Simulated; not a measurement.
Input for the program: R-wB97X-V/def2-TZVPPD on C2H6O (SMILES COC) with ghost functions, monomers drawn apart or pushed together. Files ending in .json are basis or fitting sets from the Basis Set Exchange.

Input:
```yaml
crystal:
  periodic: [false, false, false]
  atoms:
    - {symbol: C, position_ang: [1.16898525, -0.33814372, 3.44134187]}
    - {symbol: O, position_ang: [0.09399085, 0.55688747, 3.26098490]}
    - {symbol: C, position_ang: [-1.16028954, -0.05907816, 3.44845963]}
    - {symbol: H, position_ang: [1.11653519, -1.17444079, 2.73274630]}
    - {symbol: H, position_ang: [1.18359821, -0.74513317, 4.46108250]}
    - {symbol: H, position_ang: [2.08872502, 0.21817984, 3.26704068]}
    - {symbol: H, position_ang: [-1.31303771, -0.88179572, 2.73791983]}
    - {symbol: H, position_ang: [-1.92419046, 0.69894946, 3.28287197]}
    - {symbol: H, position_ang: [-1.26297019, -0.45609689, 4.46698994]}
basis:
  gaussian:
    orbitals: def2-TZVPPD.json
    ghost_atoms:
      - {symbol: C, position_ang: [-0.32389045, 0.76152648, 0.02995093]}
      - {symbol: C, position_ang: [0.17250439, -0.68025569, -0.03513193]}
      - {symbol: H, position_ang: [-1.38508647, 0.82556823, -0.22077932]}
      - {symbol: H, position_ang: [0.21784977, 1.39717296, -0.67362249]}
      - {symbol: H, position_ang: [-0.18876006, 1.17461843, 1.03010020]}
      - {symbol: H, position_ang: [-0.37524208, -1.31987335, 0.66023688]}
      - {symbol: H, position_ang: [1.23129391, -0.74609672, 0.22391188]}
      - {symbol: H, position_ang: [0.05062839, -1.10329221, -1.03455325]}
hamiltonian:
  xc: {name: wB97X-V}
scf: {lower_state_search: off}
```

Task: What total energy does the run end on?

Result: -155.0386 hartree.

Task: How many basis functions does it have, and what does it roughly cost on one machine?

Result: 392 functions; about 25 core-seconds (a rough figure).
